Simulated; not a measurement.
**BC (doublet): trial inputs and their diagnosis at distance B1–C2 = 3.351 Å**

2 inputs are run for BC (doublet) as typed; the log has to tell whether the result can be used and what must change.

Program: an electronic-structure code, Gaussian basis. Level of theory: the settings change from run to run. These are calculated values, not measurements.

29 further runs of the same task are left out: 3 for a known fault of the program, 19 that didn't finish, 7 set aside as unsound or not needed.

**1. The geometry**

The geometry derives from a PBE0/def2-TZVP stationary point (not a proven minimum). One bond is set to the value named and the two fragments are kept rigid.

2 atoms, charge 0, spin multiplicity 2.

Atoms are counted from 1 here; the program's logs count them from 0.

No contacts short enough for the rule that draws bonds.

**2. Attempt 1**

Contents of in.yaml:

```yaml
crystal:
  periodic: [false, false, false]
  atoms:
    - {symbol: B, position_ang: [0.000000, 0.000000, 0.000000]}
    - {symbol: C, position_ang: [0.000000, 0.000000, 3.351000]}
basis:
  gaussian: {orbitals: cc-pVDZ}
correlation: {method: fic_mrcisd_q, electrons: outside_noble_gas, active_space: {window: {electrons: 3, orbitals: 3}}}
accuracy: high
scf: {lower_state_search: off}
magnetization: {spin_polarized: true, initial_magnetization: 1}
```

Started as:

```bash
$ dft run in.yaml --threads 1 --pin off --events-out ev --progress --plain --max-ram 2393MiB
```

Standard output:

```text
Error: invalid value for `correlation.active_space`: it starts from restricted Hartree–Fock orbitals; set hamiltonian.xc: hf without magnetization.spin_polarized
```

Wall time 0.03 s (1 thread of Arm Neoverse V2, shared host).

**Diagnosis.** The run was refused. An active space is asked on unrestricted orbitals. To mend it, drop spin_polarized: true.

(Part 1 of 2 ends here.)
